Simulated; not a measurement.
Reaction (hydrogenolysis of a C–N bond): `C=C(C)CN` + H₂ → isobutene + NH₃

Isolated molecules relaxed with PBE0-D4/def2-TZVP; ΔE leaves out vibrations. CBS: MP2 limit from def2 TZ/QZ plus the TZ coupled-cluster correction, frozen cores. This one scheme is used for every species. DFT in def2-TZVPP. One conformer a species, not always the lowest.

`C=C(C)CN`:

```xyz
14

C     1.142   -0.628    1.232
C     0.121   -0.331    0.435
C    -0.820   -1.361   -0.098
C    -0.144    1.089    0.019
N    -0.086    1.223   -1.431
H     1.810    0.143    1.603
H     1.341   -1.647    1.545
H    -1.838   -1.173    0.261
H    -0.528   -2.367    0.205
H    -0.861   -1.311   -1.189
H     0.546    1.753    0.559
H    -1.160    1.361    0.331
H     0.867    1.104   -1.753
H    -0.390    2.144   -1.719
```

H₂:

Cartesian coordinates in Å:
```
H 0.109 0.342 0.103
H -0.109 -0.342 -0.103
```

`C=C(C)C`:

Z-matrix (Å, degrees):
```
C
C 1 1.496
H 1 1.095 2 110.8
H 1 1.091 2 111.9 3 -121.0
H 1 1.095 2 110.8 3 117.9
C 2 1.496 1 115.7 3 -58.8
C 2 1.329 1 122.2 3 121.2
H 6 1.095 2 110.8 1 59.4
H 6 1.095 2 110.8 1 -58.6
H 6 1.091 2 111.8 1 -179.6
H 7 1.085 2 121.4 1 180.0
H 7 1.085 2 121.4 1 -0.0
```

NH₃:

Cartesian coordinates in Å:
```
N 0.064 0.257 0.098
H -0.760 -0.124 0.548
H -0.121 0.269 -0.898
H 0.817 -0.402 0.253
```

| level | ΔE (kJ/mol) | difference from CCSD(T)/CBS |
| --- | --- | --- |
| r2SCAN-D4 | -97.2 | 0.4 |
| PBE0-D4 | -96.7 | 0.9 |
| ωB97X-V | -94.5 | 3.1 |
| ωB97M-V | -96.2 | 1.4 |
| B2PLYP | -101.2 | -3.6 |
| PBE | -98.4 | -0.8 |
| r2SCAN | -98.7 | -1.1 |
| PBE0 | -101.2 | -3.6 |
| HF/def2-TZVPP | -111.3 | -13.7 |
| MP2/def2-TZVPP | -95.4 | 2.2 |
| SCS-MP2/def2-TZVPP | -96.8 | 0.8 |
| HF/def2-QZVPP | -111.6 | -14.0 |
| MP2/def2-QZVPP | -96.0 | 1.6 |
| SCS-MP2/def2-QZVPP | -97.5 | 0.1 |
| HF/CBS(def2) | -111.7 | -14.1 |
| CCSD/CBS(def2) | -101.4 | -3.8 |
| CCSD(T)/CBS | -97.6 | 0 |

Largest T1 diagnostic among the species: 0.010.

The D4 term adds +8.1 kJ/mol with B3LYP and +4.5 kJ/mol with PBE0; it sums over pairs of atoms, weighted by their polarisabilities, and B3LYP, whose exchange is more repulsive, gets the larger term. In def2-TZVPP, CCSD(T) changes the Hartree–Fock value by +14.6 kJ/mol (the triples alone add +3.7 kJ/mol) and MP2 changes it by +16.0 kJ/mol.

B3LYP here is the variant with VWN-RPA as its local correlation; programs differ in this.

CCSD(T)/CBS has its own doubt, a few kJ/mol and more with outer-core shells, so smaller differences from it don't rank the levels.

Wall-clock times of runs on species here (2 to 14 atoms): PBE0-D4/def2-TZVPP single point (4 runs), 0.05 to 2 s each; r2SCAN-D4/def2-TZVPP single point (4 runs), 0.2 to 3.1 s each; wB97M-V/def2-TZVPP single point (4 runs), 0.15 to 7.5 s each; PBE0-D4/def2-TZVP vibrational analysis (3 runs), 0.15 to 95 s each; PBE0-D4/def2-TZVP relaxation (4 runs), 0.15 to 21 s each; CCSD(T)/def2-TZVPP single point (4 runs), 0.1 s to 2 min each. They ran on 2 to 4 threads of various AMD EPYC, Arm Neoverse and Intel Xeon processors (where recorded). Some hosts were shared, and the program was a development build.
